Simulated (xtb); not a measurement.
# GFN2-xTB run of C3H7ClO (1-chloro-2-propanol)

Aim: the vertical ionisation energy of C3H7ClO (1-chloro-2-propanol) at GFN2-xTB, from 2 runs. 

Program for the calculation: xtb 6.7.1.

13 further runs of the same task are left out: 13 set aside as unsound or not needed.

### 1 The structure to begin with

C3H7ClO has 12 atoms, charge 0, and is taken as a singlet. As SMILES, `CC(O)CCl`. The coordinates come from a GFN2-xTB relaxation. This is one conformer, not always the lowest.

Bond lengths: C1–C2 1.523 Å, C2–O3 1.411 Å, C2–C4 1.534 Å, C4–Cl5 1.777 Å, C1–H6 1.086 Å, C1–H7 1.086 Å, C1–H8 1.087 Å, C2–H9 1.102 Å, O3–H10 0.963 Å, C4–H11 1.090 Å, C4–H12 1.092 Å. Some angles: C1–C2–O3 107.6°, C1–C2–C4 111.5°, O3–C2–C4 109.5°, C2–C4–Cl5 110.9°, C1–C2–H9 109.4°, O3–C2–H9 110.2°, C4–C2–H9 108.6°, C2–C1–H6 109.6°, C2–C1–H7 110.2°, C2–C1–H8 109.4°.

### 2 Energy and gradient at GFN2-xTB

detailed.inp reads:

```
$chrg 0
$spin 0
$end
```

in.coord reads:

```
$coord angs
    -0.6872500     0.7017300     0.9780400  C
     0.4415900     0.1407600     0.1235800  C
     1.1768700    -0.7582000     0.9249100  O
    -0.0992700    -0.5965500    -1.1078300  C
    -0.8500800     0.5405000    -2.2491300  Cl
    -0.2702000     1.2395300     1.8240000  H
    -1.3023800     1.3757600     0.3900600  H
    -1.2971600    -0.1153700     1.3534700  H
     1.0892800     0.9651400    -0.2156800  H
     1.9496600    -1.0687300     0.4405200  H
    -0.8573100    -1.3236900    -0.8165700  H
     0.7062400    -1.1008900    -1.6453700  H
$end
```

Started as:

```sh
$ xtb in.coord --input detailed.inp --grad --parallel 1 | tee xtb.out
```

Standard output, shortened:

```text
* xtb version 6.7.1
[...]
          :  # basis functions                  33          :
[...]
          :  # electrons                        32          :
[...]
          :  Hamiltonian                  GFN2-xTB          :
[...]
          :  net charge                          0          :
          :  unpaired electrons                  0          :
[...]
   *** convergence criteria satisfied after 12 iterations ***
[...]
         ::                     SUMMARY                     ::
         :::::::::::::::::::::::::::::::::::::::::::::::::::::
         :: total energy             -18.601921555167 Eh    ::
         :: gradient norm              0.000557072006 Eh/a0 ::
         :: HOMO-LUMO gap              6.821672690548 eV    ::
         ::.................................................::
         :: SCC energy               -18.757312052831 Eh    ::
         :: -> isotropic ES            0.029686616084 Eh    ::
         :: -> anisotropic ES          0.002013571596 Eh    ::
         :: -> anisotropic XC          0.004030210912 Eh    ::
         :: -> dispersion             -0.006527062428 Eh    ::
         :: repulsion energy           0.155390497663 Eh    ::
         :: add. restraining           0.000000000000 Eh    ::
         :: total charge              -0.000000000000 e     ::
         :::::::::::::::::::::::::::::::::::::::::::::::::::::
[...]
        16        2.0000           -0.4146543             -11.2833 (HOMO)
        17                         -0.1639624              -4.4616 (LUMO)
[...]
     #   Z          covCN         q      C6AA      α(0)
     1   6 C        3.754    -0.117    22.792     6.808
     2   6 C        3.749     0.121    18.666     6.162
     3   8 O        1.656    -0.436    21.568     6.269
     4   6 C        3.714     0.015    20.451     6.461
     5  17 Cl       0.915    -0.204   105.560    15.718
     6   1 H        0.925     0.060     2.203     2.321
     7   1 H        0.925     0.056     2.242     2.341
     8   1 H        0.925     0.059     2.210     2.325
     9   1 H        0.923     0.027     2.623     2.533
    10   1 H        0.805     0.288     0.757     1.367
    11   1 H        0.925     0.072     2.059     2.244
    12   1 H        0.924     0.058     2.227     2.334
[...]
     #   Z sym  total        # sym  WBO       # sym  WBO       # sym  WBO
 ---------------------------------------------------------------------------
     1   6 C    3.991 --     2 C    1.007     6 H    0.984     8 H    0.984
                             7 H    0.983
     2   6 C    3.955 --     1 C    1.007     3 O    0.989     4 C    0.984
                             9 H    0.962
     3   8 O    1.968 --     2 C    0.989    10 H    0.901
     4   6 C    3.935 --     2 C    0.984    12 H    0.978    11 H    0.977
                             5 Cl   0.953
     5  17 Cl   0.998 --     4 C    0.953
     6   1 H    0.996 --     1 C    0.984
     7   1 H    0.997 --     1 C    0.983
     8   1 H    0.997 --     1 C    0.984
     9   1 H    0.999 --     2 C    0.962
    10   1 H    0.917 --     3 O    0.901
[...]
molecular dipole:
                 x           y           z       tot (Debye)
 q only:        0.371      -0.282       0.221
   full:        0.514      -0.329      -0.016       1.552
molecular quadrupole (traceless):
[...]
          | TOTAL ENERGY              -18.601921555167 Eh   |
          | GRADIENT NORM               0.000557072006 Eh/α |
          | HOMO-LUMO GAP               6.821672690548 eV   |
           -------------------------------------------------
[...]
```

Standard error:

```text
normal termination of xtb
```

Wall time 0.026 s (1 thread of Intel Xeon 6975P-C (Granite Rapids), shared host).

### 3 The doublet cation, same level

start.xyz reads:

```xyz
12
1-chloro-2-propanol
C     -0.68725000     0.70173000     0.97804000
C      0.44159000     0.14076000     0.12358000
O      1.17687000    -0.75820000     0.92491000
C     -0.09927000    -0.59655000    -1.10783000
Cl    -0.85008000     0.54050000    -2.24913000
H     -0.27020000     1.23953000     1.82400000
H     -1.30238000     1.37576000     0.39006000
H     -1.29716000    -0.11537000     1.35347000
H      1.08928000     0.96514000    -0.21568000
H      1.94966000    -1.06873000     0.44052000
H     -0.85731000    -1.32369000    -0.81657000
H      0.70624000    -1.10089000    -1.64537000
```

Started as:

```sh
$ xtb --grad --chrg 1 -u 1 -- start.xyz > start.out 2> xtb.err
```

Standard output, shortened:

```text
* xtb version 6.7.1
[...]
          :  # basis functions                  33          :
[...]
          :  # electrons                        31          :
[...]
          :  Hamiltonian                  GFN2-xTB          :
[...]
          :  net charge                          1          :
          :  unpaired electrons                  1          :
[...]
   *** convergence criteria satisfied after 20 iterations ***
[...]
         ::                     SUMMARY                     ::
         :::::::::::::::::::::::::::::::::::::::::::::::::::::
         :: total energy             -18.079160016325 Eh    ::
         :: gradient norm              0.057946436300 Eh/a0 ::
         :: HOMO-LUMO gap              7.021591874575 eV    ::
         ::.................................................::
         :: SCC energy               -18.234550513989 Eh    ::
         :: -> isotropic ES            0.111963200424 Eh    ::
         :: -> anisotropic ES         -0.010064377626 Eh    ::
         :: -> anisotropic XC          0.003565765160 Eh    ::
         :: -> dispersion             -0.005548849688 Eh    ::
         :: repulsion energy           0.155390497663 Eh    ::
         :: add. restraining           0.000000000000 Eh    ::
         :: total charge               1.000000000000 e     ::
         :::::::::::::::::::::::::::::::::::::::::::::::::::::
[...]
        16        1.0976           -0.6287334             -17.1087 (HOMO)
        17                         -0.3706947             -10.0871 (LUMO)
[...]
molecular dipole:
                 x           y           z       tot (Debye)
 q only:        0.214      -0.145      -0.814
   full:        0.216       0.012      -1.400       3.600
molecular quadrupole (traceless):
[...]
          | TOTAL ENERGY              -18.079160016325 Eh   |
          | GRADIENT NORM               0.057946436300 Eh/α |
          | HOMO-LUMO GAP               7.021591874575 eV   |
           -------------------------------------------------
[...]
```

Standard error:

```text
normal termination of xtb
```

Run time: 0.03 s. Hardware: 1 thread of Intel Xeon 6975P-C (Granite Rapids), shared host.

### 4 Outcome

Level: GFN2-xTB.

| quantity | value |
| --- | --- |
| singlet C3H7ClO: total energy | -18.60192 Eh |
| singlet C3H7ClO: dipole moment | 1.55 D |
| singlet C3H7ClO: HOMO energy | -11.28 eV |
| singlet C3H7ClO: LUMO energy | -4.46 eV |
| singlet C3H7ClO: HOMO–LUMO gap | 6.82 eV |
| singlet C3H7ClO: dispersion energy | -17.14 kJ/mol |
| singlet C3H7ClO: largest force on an atom | 0.017 eV/Å |
| singlet C3H7ClO: mean polarisability (D4 model) | 56.9 bohr³ |
| doublet cation: total energy | -18.07916 Eh |
| doublet cation: HOMO energy (partly filled) | -17.11 eV |
| doublet cation: LUMO energy | -10.09 eV |
| doublet cation: dispersion energy | -14.57 kJ/mol |
| doublet cation: largest force on an atom | 2.107 eV/Å |
| doublet cation: mean polarisability (D4 model) | 52.9 bohr³ |
| vertical ionisation energy (to the doublet cation) | 14.225 eV |

Removing an electron at fixed nuclei costs 14.23 eV (1373 kJ/mol). xTB total energies overstate such differences by several eV unless an empirical shift is taken off; none is applied here. Mulliken charges (singlet C3H7ClO) run from -0.44 on O3 to +0.29 on H10. Mulliken charges (doublet cation) run from -0.30 on O3 to +0.35 on H10.
